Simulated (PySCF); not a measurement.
**H2NO (SMILES N[O]) at 5 levels**

We compute a comparison of 5 runs (UHF/def2-SVP, UTPSSh/3-21G, UPBE0/def2-SVP, UPBE0/cc-pVTZ, UMP2/def2-TZVP) of H2NO. Input form: a Python script.

The results are computed with PySCF 2.14.0.

### 1 Starting point

H2NO has 4 atoms, charge 0, and is taken as a doublet. SMILES: `N[O]`. Geometry: relaxed at GFN2-xTB.

Bond lengths: N1–O2 1.277 Å, N1–H3 1.017 Å, N1–H4 1.017 Å. Angles: O2–N1–H3 118.4°, O2–N1–H4 118.4°, H3–N1–H4 119.4°.

### 2 Energy and gradient at UHF/def2-SVP (run 1)

Input file calc.py:

```python
from pyscf import gto, scf

mol = gto.M(
    atom='N -0.015110 0.041110 -0.107550; O 0.804330 0.357230 0.819800; H -0.968410 0.390510 -0.050090; H 0.179190 -0.788850 -0.662160',
    basis='def2-svp',
    spin=1,
    verbose=3,
    max_memory=1860,
)

mf = scf.UHF(mol)
mf.conv_tol = 1e-10
mf.kernel()
if not mf.converged:
    mf = mf.newton().run(mf.mo_coeff, mf.mo_occ)

etot = mf.e_tot
print('Final energy', etot)
grad = mf.nuc_grad_method().kernel()
dip = mf.dip_moment()
pop, q = mf.mulliken_pop()
```

Run with:

```sh
OMP_NUM_THREADS=1 python calc.py
```

Standard output:

```text
converged SCF energy = -130.291600060912  <S^2> = 0.76159347  2S+1 = 2.0115601
Final energy -130.29160006091203
--------------- UHF gradients ---------------
         x                y                z
0 N    -0.0084086992    -0.0027741722    -0.0104138598
1 O     0.0184715378     0.0077679463     0.0196727413
2 H    -0.0127691295     0.0054580041    -0.0004997391
3 H     0.0027062909    -0.0104517781    -0.0087591424
----------------------------------------------
Dipole moment(X, Y, Z, Debye): -2.02314, -1.10968, -1.65522
 ** Mulliken pop       alpha | beta **
pop of  0 N 1s        0.99483 | 0.99485
pop of  0 N 2s        0.48882 | 0.46579
pop of  0 N 3s        0.19136 | 0.17957
pop of  0 N 2px       0.38585 | 0.36057
pop of  0 N 2py       0.46882 | 0.37168
pop of  0 N 2pz       0.45070 | 0.35904
pop of  0 N 3px       0.15851 | 0.16100
pop of  0 N 3py       0.25950 | 0.24532
pop of  0 N 3pz       0.22647 | 0.21309
pop of  0 N 3dxy      0.00291 | 0.00246
pop of  0 N 3dyz      0.00409 | 0.00454
pop of  0 N 3dz^2     0.00543 | 0.00446
pop of  0 N 3dxz      0.00546 | 0.00549
pop of  0 N 3dx2-y2    0.00561 | 0.00593
pop of  1 O 1s        0.99582 | 0.99586
pop of  1 O 2s        0.57370 | 0.53249
pop of  1 O 3s        0.39862 | 0.40901
pop of  1 O 2px       0.51962 | 0.42854
pop of  1 O 2py       0.60954 | 0.34692
pop of  1 O 2pz       0.51068 | 0.30119
pop of  1 O 3px       0.29545 | 0.27749
pop of  1 O 3py       0.34790 | 0.25453
pop of  1 O 3pz       0.26913 | 0.20207
pop of  1 O 3dxy      0.00137 | 0.00198
pop of  1 O 3dyz      0.00165 | 0.00179
pop of  1 O 3dz^2     0.00218 | 0.00317
pop of  1 O 3dxz      0.00421 | 0.00406
pop of  1 O 3dx2-y2    0.00122 | 0.00121
pop of  2 H 1s        0.34745 | 0.36611
pop of  2 H 2s        0.03800 | 0.04591
pop of  2 H 2px       0.01350 | 0.01305
pop of  2 H 2py       0.00734 | 0.00487
pop of  2 H 2pz       0.00399 | 0.00300
pop of  3 H 1s        0.34745 | 0.36611
pop of  3 H 2s        0.03800 | 0.04591
pop of  3 H 2px       0.00380 | 0.00307
pop of  3 H 2py       0.01236 | 0.01142
pop of  3 H 2pz       0.00867 | 0.00642
In total             9.00000 | 8.00000
 ** Mulliken atomic charges   ( Nelec_alpha | Nelec_beta ) **
charge of  0N =     -0.02219  (     3.64838      3.37381 )
charge of  1O =     -0.29139  (     4.53107      3.76032 )
charge of  2H =      0.15679  (     0.41027      0.43294 )
charge of  3H =      0.15679  (     0.41027      0.43293 )
```

Wall time 0.86 s (1 thread of Intel Xeon Platinum 8488C (Sapphire Rapids), shared host); peak memory 0.12 GiB.

### 3 Energy and forces at UTPSSh/3-21G (run 2)

Input file geometry.xyz:

```xyz
4
H2NO
N     -0.015110     0.041110    -0.107550
O      0.804330     0.357230     0.819800
H     -0.968410     0.390510    -0.050090
H      0.179190    -0.788850    -0.662160
```

Input file calc.py:

```python
from pyscf import gto, dft

mol = gto.M(
    atom='geometry.xyz',
    spin=1,
    basis='3-21g',
    verbose=4,
    max_memory=1860,
)

ks = dft.UKS(mol)
ks.xc = 'tpssh'
ks.grids.level = 5
ks.conv_tol = 1e-10
ks.kernel()
if not ks.converged:
    ks = ks.newton().run(ks.mo_coeff, ks.mo_occ)

e_tot = ks.e_tot
print('Final energy', e_tot)
grad = ks.nuc_grad_method().kernel()
ks.analyze()
```

Run with:

```sh
OMP_NUM_THREADS=1 python calc.py
```

Standard output:

```text
PySCF version 2.14.0

[... 52 lines left out ...]
WARN: HOMO -0.190964779029818 >= LUMO -0.190964779029816
[... 43 lines left out ...]
Final energy -130.35038655266928
[... 13 lines left out ...]
Nuclear Repulsion Energy =              35.074734127794244
[... 1 line left out ...]
Two-electron Energy =                   82.177709165136108
[... 1 line left out ...]
DFT Exchange-Correlation Energy =      -16.186109179546492
[... 4 lines left out ...]
MO #2   energy= -14.2582579425659  | -14.2496342860284  occ= 1 | 1
[... 2 lines left out ...]
MO #22  energy= 2.78021414825703   | 2.82249945200861   occ= 0 | 0
[... 44 lines left out ...]
Dipole moment(X, Y, Z, Debye): -2.08946, -1.14579, -1.70995
```

Wall time 6.3 s (1 thread of Intel Xeon Platinum 8488C (Sapphire Rapids), shared host); peak memory 0.32 GiB.

Runs 3 to 4 aren't shown in full; the table further down has their settings and results.

### 4 Energy and gradient at UMP2/def2-TZVP (run 5)

Input file input.py:

```python
from pyscf import gto, scf, mp

mol = gto.M(
    atom='''
N     -0.028554     0.077687    -0.203240
O      1.519963     0.675067     1.549197
H     -1.830030     0.737957    -0.094656
H      0.338620    -1.490710    -1.251301
''',
    verbose=4,
    basis='def2-tzvp',
    unit='bohr',
    max_memory=1860,
    spin=1,
)

calc0 = scf.UHF(mol)
calc0.conv_tol = 1e-10
calc0.kernel()
if not calc0.converged:
    calc0 = calc0.newton().run(calc0.mo_coeff, calc0.mo_occ)

pt = mp.MP2(calc0, frozen=2).run()
e_tot = pt.e_tot
print('E(%s) = %.9f' % ('MP2', e_tot))
grad = pt.nuc_grad_method().kernel()
calc0.analyze()
```

Run with:

```sh
OMP_NUM_THREADS=1 python input.py
```

Standard output:

```text
PySCF version 2.14.0

[... 104 lines left out ...]
converged SCF energy = -130.452653905889  <S^2> = 0.7673924  2S+1 = 2.0173174
[... 18 lines left out ...]
Nuclear Repulsion Energy =              35.074740131604855
[... 1 line left out ...]
Two-electron Energy =                   82.753736724593921
[... 1 line left out ...]
DFT Exchange-Correlation Energy =      -15.523646656334876
[... 4 lines left out ...]
MO #2   energy= -15.6457161073882  | -15.6325752736014  occ= 1 | 1
[... 2 lines left out ...]
MO #74  energy= 45.0919368756074   | 45.1126585033826   occ= 0 | 0
[... 96 lines left out ...]
Dipole moment(X, Y, Z, Debye): -1.99361, -1.09104, -1.63577
```

Run time: 6.6 s. Hardware: 1 thread of Intel Xeon Platinum 8488C (Sapphire Rapids), shared host; peak memory 0.51 GiB.

### 5 Overview of the runs

```csv
run,level,integration grid,frozen core orbitals,energy (Eh),dipole moment (D) of the reference,HOMO energy (eV),LUMO energy (eV),wall time
1,UHF/def2-SVP,–,–,-130.291600,2.84,-11.20,4.55,0.86 s
2,UTPSSh/3-21G,5,–,-130.350387,2.93,-4.70,-1.01,6.3 s
3,UPBE0/def2-SVP,5,–,-130.847119,3.03,-6.29,-1.01,6.6 s
4,UPBE0/cc-pVTZ,5,–,-131.000385,2.99,-6.51,-1.32,18 s
5,UMP2/def2-TZVP,–,2,-130.869028,2.80,-11.34,3.40,6.6 s
```

### 6 Outcome

| quantity | value |
| --- | --- |
| run 5: total energy | -130.86903 Eh |
| run 5: dipole moment (Hartree–Fock density) | 2.80 D |
| run 5: HOMO energy (Hartree–Fock orbitals) (highest over α and β) | -11.34 eV |
| run 5: LUMO energy (Hartree–Fock orbitals) (lowest over α and β) | 3.40 eV |
| run 5: correlation energy (2 core orbitals frozen) | -416.4 mEh |
| run 5: ⟨S²⟩ of the reference determinant | 0.767 |
| run 5: largest force on an atom | 1.037 eV/Å |

What this shows: Over runs 1, 2, 3, 4 the dipole moment (its size) runs from 2.84 D (UHF/def2-SVP) to 3.03 D (UPBE0/def2-SVP). Totals of different functionals can't be ranked against each other. All runs together took 38 s, the longest 18 s.
